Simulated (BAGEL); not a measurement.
# C2H3F2O (SMILES [CH2]OC(F)F): UHF/STO-3G (density fitting with qzvpp-jkfit)

What is the vertical ionisation energy of C2H3F2O at UHF/STO-3G (density fitting with qzvpp-jkfit)? 

The results are computed with BAGEL 1.2.2.

7 further runs of the same task are left out: 3 that didn't finish, 4 set aside as unsound or not needed.

## Step 1: The structure to begin with

C2H3F2O: 8 atoms, total charge 0, spin state doublet. SMILES: `[CH2]OC(F)F`. The shape is that of a GFN2-xTB optimisation. This is one conformer, not always the lowest.

Bond lengths: C1–O2 1.370 Å, O2–C3 1.349 Å, C3–F4 1.346 Å, C3–F5 1.354 Å, C1–H6 1.071 Å, C1–H7 1.066 Å, C3–H8 1.106 Å. Angles: C1–O2–C3 118.2°, O2–C3–F4 109.7°, O2–C3–F5 110.4°, F4–C3–F5 105.6°, O2–C1–H6 120.6°, O2–C1–H7 114.3°, O2–C3–H8 114.6°, F4–C3–H8 108.4°, F5–C3–H8 107.7°, H6–C1–H7 125.1°.

## Step 2: The energy at UHF/STO-3G (density fitting with qzvpp-jkfit)

Input file calc.json:

```json
{ "bagel" : [

{
  "title" : "molecule",
  "basis" : "sto-3g",
  "df_basis" : "qzvpp-jkfit",
  "angstrom" : true,
  "geometry" : [
    { "atom" : "C", "xyz" : [      -0.394400,       1.317100,       0.008110 ] },
    { "atom" : "O", "xyz" : [       0.394230,       0.332790,       0.541790 ] },
    { "atom" : "C", "xyz" : [       0.283620,      -0.914450,       0.040940 ] },
    { "atom" : "F", "xyz" : [       0.167370,      -1.799150,       1.049030 ] },
    { "atom" : "F", "xyz" : [       1.414810,      -1.261030,      -0.617660 ] },
    { "atom" : "H", "xyz" : [      -1.083430,       1.095960,      -0.781360 ] },
    { "atom" : "H", "xyz" : [      -0.215540,       2.288240,       0.410790 ] },
    { "atom" : "H", "xyz" : [      -0.566650,      -1.059450,      -0.651630 ] }
  ]
},

{
  "title" : "uhf",
  "nopen" : 1
},

{
  "title" : "print",
  "file" : "orbitals.molden",
  "orbitals" : true
}

]}
```

Launch:

```sh
$ BAGEL_NUM_THREADS=1 BAGEL calc.json > calc.out
```

The program printed:

```text
* using 1 threads per process

  ===============================================================
  ===============================================================

  *** Geometry ***

  { "atom" : "C", "xyz" : [     -0.745308,      2.488958,      0.015326 ] },
  { "atom" : "O", "xyz" : [      0.744987,      0.628882,      1.023835 ] },
  { "atom" : "C", "xyz" : [      0.535964,     -1.728060,      0.077365 ] },
  { "atom" : "F", "xyz" : [      0.316283,     -3.399901,      1.982379 ] },
  { "atom" : "F", "xyz" : [      2.673603,     -2.383001,     -1.167208 ] },
  { "atom" : "H", "xyz" : [     -2.047386,      2.071064,     -1.476556 ] },
  { "atom" : "H", "xyz" : [     -0.407312,      4.324147,      0.776281 ] },
  { "atom" : "H", "xyz" : [     -1.070813,     -2.002070,     -1.231402 ] },

  Number of auxiliary basis functions:      435

  Since a DF basis is specified, we compute 2- and 3-index integrals:
    o Being stored without compression. Storage requirement is 0.003 GB

  Number of basis functions:       28
  Number of electrons      :       41

    * METHOD: MOLECULE                             0.12

  *** Open-shell HF ***

  === Nuclear Repulsion ===
   188.6135832539

      * DIIS with orbital gradients will be used.

  === UHF iteration (sto-3g) ===
      0       -346.25555050          0.05038270           0.03
      1       -346.39975397          0.01269119           0.02
      2       -346.40992161          0.00349787           0.02
      3       -346.41112932          0.00121492           0.03
      4       -346.41157726          0.00031473           0.03
      5       -346.41164272          0.00007941           0.02
      6       -346.41164831          0.00002751           0.02
      7       -346.41164925          0.00000625           0.03
      8       -346.41164937          0.00000100           0.03
      9       -346.41164940          0.00000047           0.02
     10       -346.41164941          0.00000026           0.03
     11       -346.41164942          0.00000008           0.02
     12       -346.41164942          0.00000002           0.02
     13       -346.41164942          0.00000001           0.03
     14       -346.41164942          0.00000001           0.02
    * SCF iteration converged.

    * S^2 (UHF) is 0.7622

    * Permanent dipole moment:
           (    0.621458,    -0.346092,     0.447593) a.u.

    * METHOD: UHF                                  0.43

    * METHOD: PRINT                                0.00

  ===============================================================
```

Run time: 0.8 s. Hardware: 1 thread of Arm Neoverse V2, shared host; peak memory 0.078 GiB.

## Step 3: The singlet cation at the same level

Input file input.json:

```json
{ "bagel" : [

{
  "title" : "molecule",
  "basis" : "sto-3g",
  "df_basis" : "qzvpp-jkfit",
  "angstrom" : true,
  "geometry" : [
    { "atom" : "C", "xyz" : [      -0.394400,       1.317100,       0.008110 ] },
    { "atom" : "O", "xyz" : [       0.394230,       0.332790,       0.541790 ] },
    { "atom" : "C", "xyz" : [       0.283620,      -0.914450,       0.040940 ] },
    { "atom" : "F", "xyz" : [       0.167370,      -1.799150,       1.049030 ] },
    { "atom" : "F", "xyz" : [       1.414810,      -1.261030,      -0.617660 ] },
    { "atom" : "H", "xyz" : [      -1.083430,       1.095960,      -0.781360 ] },
    { "atom" : "H", "xyz" : [      -0.215540,       2.288240,       0.410790 ] },
    { "atom" : "H", "xyz" : [      -0.566650,      -1.059450,      -0.651630 ] }
  ]
},

{ "title" : "hf", "charge" : 1 },

{ "title" : "print", "file" : "orbitals.molden", "orbitals" : true }

]}
```

Launch:

```sh
$ BAGEL_NUM_THREADS=1 BAGEL input.json > input.out
```

The program printed:

```text
* using 1 threads per process

  ===============================================================
  ===============================================================

  *** Geometry ***

  { "atom" : "C", "xyz" : [     -0.745308,      2.488958,      0.015326 ] },
  { "atom" : "O", "xyz" : [      0.744987,      0.628882,      1.023835 ] },
  { "atom" : "C", "xyz" : [      0.535964,     -1.728060,      0.077365 ] },
  { "atom" : "F", "xyz" : [      0.316283,     -3.399901,      1.982379 ] },
  { "atom" : "F", "xyz" : [      2.673603,     -2.383001,     -1.167208 ] },
  { "atom" : "H", "xyz" : [     -2.047386,      2.071064,     -1.476556 ] },
  { "atom" : "H", "xyz" : [     -0.407312,      4.324147,      0.776281 ] },
  { "atom" : "H", "xyz" : [     -1.070813,     -2.002070,     -1.231402 ] },

  Number of auxiliary basis functions:      435

  Since a DF basis is specified, we compute 2- and 3-index integrals:
    o Being stored without compression. Storage requirement is 0.003 GB

  Number of basis functions:       28
  Number of electrons      :       41

    * METHOD: MOLECULE                             0.11

  *** RHF ***

  === Nuclear Repulsion ===
   188.6135832539

      * DIIS with orbital gradients will be used.

  === RHF iteration (sto-3g) ===
      0       -345.93320441          0.03005676           0.01
      1       -346.15029942          0.00900027           0.01
      2       -346.16652732          0.00204757           0.01
      3       -346.16793933          0.00091946           0.01
      4       -346.16818745          0.00015064           0.01
      5       -346.16819783          0.00002876           0.01
      6       -346.16819819          0.00000433           0.01
      7       -346.16819820          0.00000180           0.01
      8       -346.16819820          0.00000052           0.01
      9       -346.16819820          0.00000017           0.01
     10       -346.16819820          0.00000009           0.01
     11       -346.16819820          0.00000004           0.01
     12       -346.16819820          0.00000001           0.01
    * SCF iteration converged.

    * Permanent dipole moment:
           (    1.604687,    -2.669991,     0.664853) a.u.

    * METHOD: HF                                   0.19

    * METHOD: PRINT                                0.00

  ===============================================================
```

It took 0.54 s on 1 thread of Arm Neoverse V2, shared host; peak memory 0.078 GiB.

## Step 4: Outcome

At UHF/STO-3G (density fitting with qzvpp-jkfit):

| quantity | value |
| --- | --- |
| doublet C2H3F2O: total energy | -346.41165 Eh |
| doublet C2H3F2O: dipole moment | 2.14 D |
| doublet C2H3F2O: ⟨S²⟩ | 0.762 |
| singlet cation: total energy | -346.16820 Eh |
| singlet cation: HOMO energy | -18.07 eV |
| singlet cation: LUMO energy | -5.02 eV |
| singlet cation: HOMO–LUMO gap | 13.05 eV |
| vertical ionisation energy (to the singlet cation) | 6.625 eV |

In words: Removing an electron at fixed nuclei costs 6.62 eV (153 kcal/mol). Only the singlet of the ionised species was computed; a triplet could lie lower. In a minimal basis such a difference can be off by several eV, whatever the method.
